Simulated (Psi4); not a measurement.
# UN12/def2-SV(P) (density fitting) run of [OF2]+ (SMILES F[O+]F)

Aim: a structure relaxation of [OF2]+. 

The results are computed with Psi4 1.11.

4 further runs of the same task are left out: 4 set aside as unsound or not needed.

**1. The system as given**

[OF2]+: 3 atoms, total charge +1, spin state doublet. As SMILES, `F[O+]F`. The coordinates come from a GFN2-xTB relaxation. The run starts from this shape.

Bond lengths: F1–O2 1.287 Å, O2–F3 1.287 Å. Angles: F1–O2–F3 110.7°.

**2. A structure relaxation at UN12/def2-SV(P) (density fitting)**

Contents of f2o.xyz:

```xyz
3
F2O
F      0.928320    -0.299370     0.478940
O      0.000600     0.484920     0.053430
F     -0.928920    -0.185540    -0.532380
```

Contents of f2o.py:

```python
import psi4

psi4.set_memory(1600000000)
psi4.set_num_threads(1)
psi4.set_output_file('psi4.out', False)

with open('f2o.xyz') as f:
    atoms = ''.join(f.readlines()[2:])
m = psi4.geometry('1 2\n' + atoms + 'symmetry c1')

options = {'basis': 'def2-SV(P)', 'reference': 'uks', 'scf_type': 'disk_df', 'geom_maxiter': 50, 'g_convergence': 'nwchem_loose'}
psi4.set_options(options)

energy_value, wavefunction = psi4.optimize("n12", return_wfn=True)
print('E =', round(energy_value, 9))
m.save_xyz_file('final.xyz', False)
```

On the command line:

```bash
$ python f2o.py
```

psi4.out:

```text
Psi4 1.11 release

gradient() will perform analytic gradient computation.

   => Loading Basis Set <=

    Name: DEF2-SV(P)
    Role: ORBITAL
    Keyword: BASIS

         ---------------------------------------------------------
                                   SCF
                              UKS Reference
                        1 Threads,   1525 MiB Core
         ---------------------------------------------------------

  ==> Geometry <==

    Molecular point group: c1
    Full point group: Cs

    Geometry (in Angstrom), charge = 1, multiplicity = 2:

       Center              X                  Y                   Z               Mass
    ------------   -----------------  -----------------  -----------------  -----------------
         F            1.045657850329    -0.273647863385    -0.000000000000    18.998403162730
         O            0.027784700741     0.514240589348     0.000000000000    15.994914619570
         F           -1.069050022412    -0.159295592446     0.000000000000    18.998403162730

  Running in c1 symmetry.

  Rotational constants: A =      2.79664  B =      0.39568  C =      0.34663 [cm^-1]
  Rotational constants: A =  83841.01055  B =  11862.09161  C =  10391.82352 [MHz]
  Nuclear repulsion =   79.441141796696542

  Charge       = 1
  Multiplicity = 2
  Electrons    = 25
  Nalpha       = 13
  Nbeta        = 12

  ==> Algorithm <==

  SCF Algorithm Type is DISK_DF.
  DIIS enabled.
  MOM disabled.
  Fractional occupation disabled.
  Guess Type is SAD.
  Energy threshold   = 1.00e-08
  Density threshold  = 1.00e-08
  Integral threshold = 1.00e-12

  ==> Primary Basis <==

  Basis Set: DEF2-SV(P)
    Blend: DEF2-SV(P)
    Number of shells: 18
    Number of basis functions: 42
    Number of Cartesian functions: 45
    Spherical Harmonics?: true
    Max angular momentum: 2

  ==> DFT Potential <==

   => LibXC <=

    Version 7.1.2

   => Composite Functional: N12 <=

    N12 nonseparable GGA Exchange-Correlation Functional

    Deriv               =              1
    GGA                 =           TRUE
    Meta                =          FALSE

    Exchange Hybrid     =          FALSE
    MP2 Hybrid          =          FALSE

   => Exchange Functionals <=

    1.0000     XC_GGA_X_N12

   => Correlation Functionals <=

    1.0000     XC_GGA_C_N12

   => LibXC Density Thresholds  <==

    XC_GGA_C_N12:  1.00E-14
    XC_GGA_X_N12:  1.00E-14

   => Molecular Quadrature <=

    Radial Scheme          =       TREUTLER
    Pruning Scheme         =           NONE
    Nuclear Scheme         =       TREUTLER

    Blocking Scheme        =         OCTREE
    BS radius alpha        =              1
    Pruning alpha          =              1
    Radial Points          =             75
    Spherical Points       =            302
    Total Points           =          63484
    Total Blocks           =            538
    Max Points             =            255
    Max Functions          =             41
    Weights Tolerance      =       1.00E-15

   => Loading Basis Set <=

    Name: (DEF2-SV(P) AUX)
    Role: JKFIT
    Keyword: DF_BASIS_SCF

  ==> Integral Setup <==

  ==> DiskDFJK: Density-Fitted J/K Matrices <==

    J tasked:                  Yes
    K tasked:                   No
    wK tasked:                  No
    Integrals threads:           1
    Memory [MiB]:             1071
    Algorithm:                Core
    Integral Cache:           NONE
    Schwarz Cutoff:          1E-12
    Fitting Condition:       1E-10

   => Auxiliary Basis Set <=

  Basis Set: (DEF2-SV(P) AUX)
    Blend: DEF2-UNIVERSAL-JKFIT
    Number of shells: 75
    Number of basis functions: 231
    Number of Cartesian functions: 279
    Spherical Harmonics?: true
    Max angular momentum: 4

  Cached 100.0% of DFT collocation blocks in 0.071 [GiB].

  Minimum eigenvalue in the overlap matrix is 1.7152670947E-02.
  Reciprocal condition number of the overlap matrix is 5.3780228764E-03.
    Using symmetric orthogonalization.

  ==> Pre-Iterations <==

  SCF Guess: Superposition of Atomic Densities via on-the-fly atomic UHF (no occupation information).

   -------------------------
    Irrep   Nso     Nmo
   -------------------------
     A         42      42
   -------------------------
    Total      42      42
   -------------------------

  ==> Iterations <==

                           Total Energy        Delta E     RMS |[F,P]|

   @DF-UKS iter SAD:  -274.32173005440382   -2.74322e+02   0.00000e+00
   @DF-UKS iter   1:  -273.78252817391422    5.39202e-01   1.17876e-02 DIIS/ADIIS
   @DF-UKS iter   2:  -273.28206245159333    5.00466e-01   3.07396e-02 DIIS/ADIIS
   @DF-UKS iter   3:  -273.86088103678804   -5.78819e-01   2.16622e-03 DIIS/ADIIS
   @DF-UKS iter   4:  -273.86343864792747   -2.55761e-03   4.59881e-04 DIIS/ADIIS
   @DF-UKS iter   5:  -273.86355242964800   -1.13782e-04   1.31257e-04 DIIS/ADIIS
   @DF-UKS iter   6:  -273.86354514522651    7.28442e-06   1.71634e-04 DIIS/ADIIS
   @DF-UKS iter   7:  -273.86356489856496   -1.97533e-05   2.86373e-05 DIIS
   @DF-UKS iter   8:  -273.86356603824726   -1.13968e-06   5.60270e-06 DIIS
   @DF-UKS iter   9:  -273.86356611197368   -7.37264e-08   9.10470e-07 DIIS
   @DF-UKS iter  10:  -273.86356611289398   -9.20295e-10   1.20839e-07 DIIS
   @DF-UKS iter  11:  -273.86356611290654   -1.25624e-11   2.62851e-08 DIIS
   @DF-UKS iter  12:  -273.86356611290694   -3.97904e-13   3.60858e-09 DIIS
  Energy and wave function converged.

  ==> Post-Iterations <==

[... 5 lines left out ...]
   @Spin Contamination Metric:   2.604093780E-03
[... 1 line left out ...]
   @S^2 Observed:                7.526040938E-01
[... 1 line left out ...]
   @S   Observed:                5.000000000E-01
[... 42 lines left out ...]
  @DF-UKS Final Energy:  -273.86356611290694
[... 4 lines left out ...]
    One-Electron Energy =                -528.7763219252556155
[... 1 line left out ...]
    DFT Exchange-Correlation Energy =     -28.9092429046127712
[... 1 line left out ...]
    VV10 Nonlocal Energy =                  0.0000000000000000
[... 24 lines left out ...]
 Dipole X            :         -0.0141302            0.0222006            0.0080704
[... 1 line left out ...]
 Dipole Z            :         -0.0000000            0.0000000           -0.0000000
[... 111 lines left out ...]
	                                 ==> Convergence Check <==
[... 6 lines left out ...]
	   Step    Total Energy     Delta E     Max Force     RMS Force      Max Disp      RMS Disp   ~
[... 76 lines left out ...]
    Weights Tolerance      =       1.00E-15
[... 41 lines left out ...]
   @DF-UKS iter   0:  -273.83777919678897   -2.73838e+02   1.57423e-03
[... 1 line left out ...]
   @DF-UKS iter   2:  -273.86335231749035    7.54832e-04   1.25204e-03 DIIS/ADIIS
[... 1 line left out ...]
   @DF-UKS iter   4:  -273.86430333565784   -8.45745e-05   1.86556e-05 DIIS
[... 1 line left out ...]
   @DF-UKS iter   6:  -273.86430350775476    4.09443e-08   9.47043e-06 DIIS
[... 1 line left out ...]
   @DF-UKS iter   8:  -273.86430356933209   -2.12253e-10   1.10357e-07 DIIS
[... 1 line left out ...]
   @DF-UKS iter  10:  -273.86430356936773   -4.03588e-12   1.22766e-08 DIIS
[... 1 line left out ...]
  Energy and wave function converged.
[... 9 lines left out ...]
   @S^2 Expected:                7.500000000E-01
[... 1 line left out ...]
   @S   Expected:                5.000000000E-01
[... 2 lines left out ...]
    Final Occupation by Irrep:
[... 10 lines left out ...]
    Nuclear Repulsion Energy =             79.0000611055034057
[... 1 line left out ...]
    Two-Electron Energy =                 203.9959525099397410
[... 1 line left out ...]
    Empirical Dispersion Energy =           0.0000000000000000
[... 1 line left out ...]
    Total Energy =                       -273.8643035693678485
[... 24 lines left out ...]
 Dipole Y            :         -0.2487078            0.4294625            0.1807547
[... 41 lines left out ...]
    Weights Tolerance      =       1.00E-15
[... 41 lines left out ...]
	Measures of convergence in internal coordinates in au.
[... 6 lines left out ...]
	  Convergence Criteria              o    4.50e-03 *    3.00e-03 *    5.40e-03 *    3.60e-03 *
[... 83 lines left out ...]
                           Total Energy        Delta E     RMS |[F,P]|
[... 2 lines left out ...]
   @DF-UKS iter   1:  -273.86438260697207   -1.38704e-02   3.33029e-04 DIIS/ADIIS
[... 1 line left out ...]
   @DF-UKS iter   3:  -273.86444198653123   -6.08172e-04   1.04278e-04 DIIS/ADIIS
[... 1 line left out ...]
   @DF-UKS iter   5:  -273.86444864694647   -6.21668e-09   4.11934e-06 DIIS
[... 1 line left out ...]
   @DF-UKS iter   7:  -273.86444865969759   -1.16184e-08   4.37465e-07 DIIS
[... 1 line left out ...]
   @DF-UKS iter   9:  -273.86444866020850   -3.02407e-11   7.33798e-09 DIIS
[... 9 lines left out ...]
   @Spin Contamination Metric:   2.812004716E-03
[... 1 line left out ...]
   @S^2 Observed:                7.528120047E-01
[... 1 line left out ...]
   @S   Observed:                5.000000000E-01
[... 12 lines left out ...]
    Alpha Virtual:

      14A     -0.511728    15A     -0.461365    16A      0.379313
      17A      0.391241    18A      0.427682    19A      0.443187
      20A      0.632616    21A      0.696270    22A      0.710714
[... 6 lines of this table left out ...]
      41A      3.489469    42A      3.659376

    Beta Occupied:

       1A    -24.729066     2A    -24.728936     3A    -19.439189
       4A     -1.690842     5A     -1.533959     6A     -1.200162
       7A     -0.992913     8A     -0.931139     9A     -0.899834
      10A     -0.787023    11A     -0.781565    12A     -0.773949

    Beta Virtual:

      13A     -0.648192    14A     -0.485235    15A     -0.435481
      16A      0.397645    17A      0.442708    18A      0.448094
      19A      0.457839    20A      0.638773    21A      0.717486
[... 6 lines of this table left out ...]
      40A      3.069826    41A      3.511355    42A      3.672113

    Final Occupation by Irrep:
              A
    DOCC [    12 ]
    SOCC [     1 ]
    NA   [    13 ]
    NB   [    12 ]

  @DF-UKS Final Energy:  -273.86444866020850

   => Energetics <=

    Nuclear Repulsion Energy =             78.3907091459302450
    One-Electron Energy =                -526.8057494755904600
    Two-Electron Energy =                 203.4315264416770788
    DFT Exchange-Correlation Energy =     -28.8809347722253875
    Empirical Dispersion Energy =           0.0000000000000000
    VV10 Nonlocal Energy =                  0.0000000000000000
    Total Energy =                       -273.8644486602084953

  UHF NO Occupations:
  HONO-2 :   11  A 1.9996205
  HONO-1 :   12  A 1.9995510
  HONO-0 :   13  A 1.0000000
  LUNO+0 :   14  A 0.0004490
  LUNO+1 :   15  A 0.0003795
  LUNO+2 :   16  A 0.0003227
  LUNO+3 :   17  A 0.0001209

Computation Completed

Properties will be evaluated at   0.000000,   0.000000,   0.000000 [a0]

Properties computed using the SCF density matrix

 Multipole Moments:

 ------------------------------------------------------------------------------------
     Multipole            Electronic (a.u.)      Nuclear  (a.u.)        Total (a.u.)
 ------------------------------------------------------------------------------------

 L = 1.  Multiply by 2.5417464519 to convert [e a0] to [Debye]
 Dipole X            :         -0.0135672            0.0231071            0.0095399
 Dipole Y            :         -0.2506110            0.4274685            0.1768575
 Dipole Z            :         -0.0000000            0.0000000           -0.0000000
 Magnitude           :                                                    0.1771146

 ------------------------------------------------------------------------------------

	total time  =          2 seconds =       0.03 minutes

         ------------------------------------------------------------
                                   SCF GRAD
         ------------------------------------------------------------

  ==> Geometry <==

    Molecular point group: c1
    Full point group: Cs

    Geometry (in Angstrom), charge = 1, multiplicity = 2:

       Center              X                  Y                   Z               Mass
    ------------   -----------------  -----------------  -----------------  -----------------
         F            1.050201578282    -0.282649038696    -0.000000000000    18.998403162730
         O            0.028919161710     0.534989121794     0.000000000000    15.994914619570
         F           -1.074548862549    -0.167762780245     0.000000000000    18.998403162730

  Nuclear repulsion =   78.390709145930245

   => Molecular Quadrature <=

    Radial Scheme          =       TREUTLER
    Pruning Scheme         =           NONE
    Nuclear Scheme         =       TREUTLER

    Blocking Scheme        =         OCTREE
    BS radius alpha        =              1
    Pruning alpha          =              1
    Radial Points          =             75
    Spherical Points       =            302
    Total Points           =          63490
    Total Blocks           =            539
    Max Points             =            256
    Max Functions          =             41
    Weights Tolerance      =       1.00E-15

  -Total Gradient:
     Atom            X                  Y                   Z
    ------   -----------------  -----------------  -----------------
       1        0.000793185950    -0.000141814972     0.000000000000
       2       -0.000010565527    -0.000070272868     0.000000000000
       3       -0.000796834391    -0.000051023805     0.000000000000

	total time  =          0 seconds =       0.00 minutes

    			-----------------------------------------

    			 OPTKING 3.0: for geometry optimizations

    			        with contributions from

    			-----------------------------------------

	                            ===> Fragment 1 <==

	 Z (Atomic Numbers)          Masses                          Geom
	       9.000000            18.998403          1.98459336 -0.53412927 -0.00000000
	       8.000000            15.994915          0.05464930  1.01098292  0.00000000
	       9.000000            18.998403         -2.03060306 -0.31702571  0.00000000

	 - Coordinate -           - BOHR/RAD -       - ANG/DEG -
	 R(1,2)           =         2.472257           1.308262
	 R(2,3)           =         2.472223           1.308244
	 B(1,2,3)         =         1.899406         108.827926

	        --- Internal Coordinate Step in ANG or DEG, aJ/ANG or AJ/DEG ---
	-------------------------------------------------------------------------------
	           Coordinate      Previous         Force          Change          New
	           ----------      --------        ------          ------        ------
	               R(1,2)       1.30826       -0.00541       -0.00063       1.30763
	               R(2,3)       1.30824       -0.00534       -0.00063       1.30762
	             B(1,2,3)     108.82793       -0.00009       -0.14324     108.68469
	-------------------------------------------------------------------------------

	                                 ==> Convergence Check <==

	Measures of convergence in internal coordinates in au.

	Criteria marked as inactive (o), active & met (*), and active & unmet ( ).

	----------------------------------------------------------------------------------------------
	   Step    Total Energy     Delta E     Max Force     RMS Force      Max Disp      RMS Disp
	----------------------------------------------------------------------------------------------
	  Convergence Criteria              o    4.50e-03 *    3.00e-03 *    5.40e-03 *    3.60e-03 *
	----------------------------------------------------------------------------------------------
	     3    -273.86444866   -1.45e-04 o    1.13e-03 *    8.42e-04 *    2.50e-03 *    1.74e-03 *  ~
	----------------------------------------------------------------------------------------------

Next Geometry in Ang
	Fragment 1 (Ang)

	    F   1.0487219638  -0.2828897052  -0.0000000000
	    O   0.0289557037   0.5356298505   0.0000000000
	    F  -1.0731057901  -0.1681628424   0.0000000000

    Final optimized geometry and variables:
    Molecular point group: c1
    Full point group: Cs

    Geometry (in Angstrom), charge = 1, multiplicity = 2:

    F            1.050201578282    -0.282649038696    -0.000000000000
    O            0.028919161710     0.534989121794     0.000000000000
    F           -1.074548862549    -0.167762780245     0.000000000000

[set-up sections that repeat, and orbital energies of the middle runs, are left out above]
```

On the terminal:

```text
Optimizer: Optimization complete!
E = -273.86444866
```

Run time: 11 s. Hardware: 1 thread of Intel Xeon Platinum 8488C (Sapphire Rapids), shared host; peak memory 0.3 GiB.

The path in brief:

| step | energy from the first frame kept (eV) | largest force (eV/Å) |
| --- | --- | --- |
| 0 | 0.0000 | 1.4413 |
| 1 | -0.0201 | 0.3843 |
| 2 | -0.0240 | 0.0414 |

After the run. Bond lengths: F1–O2 1.308 Å, O2–F3 1.308 Å. Angles: F1–O2–F3 108.8°.

**3. What came out**

Level: UN12/def2-SV(P) (density fitting).

| quantity | value |
| --- | --- |
| total energy at the end | -273.86445 Eh |
| HOMO energy (highest over α and β) | -19.62 eV |
| LUMO energy (lowest over α and β) | -17.64 eV |
| ⟨S²⟩ | 0.753 |

In words: At the final geometry: Bond lengths: F1–O2 1.308 Å, O2–F3 1.308 Å. Angles: F1–O2–F3 108.8°. The optimisation took 3 steps and changed the energy by -0.024 eV.
